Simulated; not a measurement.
Program: an electronic-structure code.

Input:

```yaml
crystal:
  periodic: [false, false, false]
  atoms:
    - { symbol: Si, position_ang: [0.209565, 0.0, 0.187844] }
    - { symbol: H, position_ang: [0.168229, 0.0, 1.674446] }
    - { symbol: F, position_ang: [1.765725, 0.0, -0.288163] }
    - { symbol: H, position_ang: [-0.45021, 1.220724, -0.347213] }
    - { symbol: H, position_ang: [-0.45021, -1.220724, -0.347213] }
basis:
  gaussian: { orbitals: def2-SVP }
hamiltonian:
  xc: b3lyp
  dispersion: d4
neb:
  order_check: false
  images: 3
  f_tol: 0.05
  max_iterations: 8
  climbing: false
  final_atoms:
    - { symbol: Si, position_ang: [-0.71903286, 0.0, 0.22253764] }
    - { symbol: H, position_ang: [1.45294061, 0.0, 1.5970503] }
    - { symbol: F, position_ang: [1.47990385, 0.0, 0.66335083] }
    - { symbol: H, position_ang: [-0.4853563, 1.109738, -0.80161888] }
    - { symbol: H, position_ang: [-0.4853563, -1.109738, -0.80161888] }
  initial_path: idpp
  optimiser: cg
```

Run as:

```bash
$ dft run input.yaml --threads 1 --pin off --max-ram 2048MiB --backend cpu --events-out ev --progress --plain --runs-dir out
```

Question: What does the program answer?

Answer: The program refused the input.

```
Error: YAML parse error: error: line 27 column 14: unknown variant `cg`, expected one of quadratic_models, fire, lbfgs
  --> <input>:27:14
   |
25 |     - { symbol: H, position_ang: [-0.4853563, -1.109738, -0.80161888] }
26 |   initial_path: idpp
27 |   optimiser: cg
   |              ^ unknown variant `cg`, expected one of quadratic_models, fire, lbfgs
```

Timing: the B3LYP-D4/def2-SVP path search behind this (5 atoms in its input) lasted 0.02 s of wall time on one thread of Arm Neoverse V1. The host was shared, and the program was a development build.
